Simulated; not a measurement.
Geometry (Å), basis def2-TZVPD:
```xyz
3

O      1.13996    -0.25450     0.02055
O      0.00546     0.47937     0.02575
O     -1.14542    -0.22487    -0.04629
```

Output of a run of the program:

```
WARN dft: RAYON_NUM_THREADS=1 ignored (pool sized by the plan → 1); use --threads N
Functional definition: BHLYP
integrals: 0.03 GiB planned
621 factors; their error is unknown
mean field: 0.39 GiB planned
mean field evaluation 1: about -6129.7512 eV, gradient 4.0e1 eV
mean field evaluation 2: about -6123.6237 eV, gradient 6.4e1 eV
mean field evaluation 4: about -6135.3016 eV, gradient 3.1e0 eV
mean field evaluation 8: about -6135.3356 eV, gradient 4.9e-2 eV
mean field evaluation 16: about -6135.3864 eV, gradient 6.4e-4 eV
mean field -6135.38642001 eV, -225.4712922209 hartree, gradient 7.8e-5 eV, S^2 0.762728; 1 other end points of the search recorded, 0 dependent functions left out
the calculation of the forces begins
reference -6135.38655694 eV, -225.4712972531 hartree; 13, 12 occupied and 107, 108 virtual orbitals, 621 factors
Total energy: -6135.38655694 eV, -225.4712972531 hartree
Atom 0 at     1.139956    -0.254499     0.020546 Å, force    -1.387107     0.800308     0.001185 eV/Å
Atom 1 at     0.005462     0.479369     0.025749 Å, force    -0.017824    -1.564419    -0.084030 eV/Å
Atom 2 at    -1.145418    -0.224870    -0.046295 Å, force     1.404931     0.764110     0.082845 eV/Å
Dipole moment:     0.002537     0.222689     0.011961 e Å
```

Task: Write an input that produces this run.

Result: Several could match; the one computed here: 
Input:
```yaml
crystal:
  periodic: [false, false, false]
  atoms:
    - {symbol: O, position_ang: [1.13995611, -0.25449883, 0.02054648]}
    - {symbol: O, position_ang: [0.00546174, 0.47936869, 0.02574851]}
    - {symbol: O, position_ang: [-1.14541786, -0.22486987, -0.04629499]}
basis:
  gaussian:
    orbitals: def2-TZVPD
hamiltonian:
  xc: {name: BHLYP}
total_charge: -1
magnetization: {spin_polarized: true, initial_magnetization: 1}
output: {forces: true}
```
